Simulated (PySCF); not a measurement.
Gas-phase reaction: 4 CH₃SiF₃ + C₂H₂ (acetylene) = (CH₃)₂SiH₂ + 3 SiF₄ + C₄H₆ (cyclic)

Energies from PySCF, thermal terms from the rigid-rotor harmonic-oscillator model, ideal gas at 1 bar. † marks an energy on the PBE0/def2-TZVP geometry and frequencies; other levels use their own. MP2 and CCSD(T) freeze the core. All species are closed-shell singlets. MP2 isn't extrapolated to the basis-set limit; its ΔH°(298 K) is 110.2 kJ in def2-SVP and 124.5 kJ in def2-TZVPP. CCSD(T) isn't extrapolated to the basis-set limit; its ΔH°(298 K) is 104.8 kJ in def2-SVP and 122.3 kJ in def2-TZVPP. The harmonic model lacks anharmonicity and excited electronic states, which grow with temperature; levels with a mode under 35 cm⁻¹ are left out. Internal rotation in CH₃SiF₃, (CH₃)₂SiH₂ is treated as a harmonic vibration of one conformer, which makes the entropy rough.

ΔH° and ΔS° at 298 K: CCSD(T)/def2-SVP† 105 kJ, -51 J/K; MP2/def2-TZVPP† 124 kJ, -51 J/K; PBE0/def2-TZVP 108 kJ, -51 J/K; ωB97M-V/def2-TZVP† 135 kJ, -51 J/K; ωB97X-V/def2-TZVP† 122 kJ, -51 J/K.

Question: With the heat capacities included, give log10 K (1 bar) at 500, 600, 800, 2000, 2500 K from CCSD(T)/def2-SVP†, MP2/def2-TZVPP†, PBE0/def2-TZVP, ωB97M-V/def2-TZVP†, ωB97X-V/def2-TZVP†.

Answer: 
```tsv
T (K)	CCSD(T)/def2-SVP†	MP2/def2-TZVPP†	PBE0/def2-TZVP	ωB97M-V/def2-TZVP†	ωB97X-V/def2-TZVP†
500	-13.8	-15.9	-14.1	-16.9	-15.6
600	-12.1	-13.8	-12.4	-14.7	-13.6
800	-10.0	-11.3	-10.2	-12.0	-11.1
2000	-6.4	-6.9	-6.5	-7.2	-6.8
2500	-5.9	-6.3	-6.0	-6.5	-6.3
```
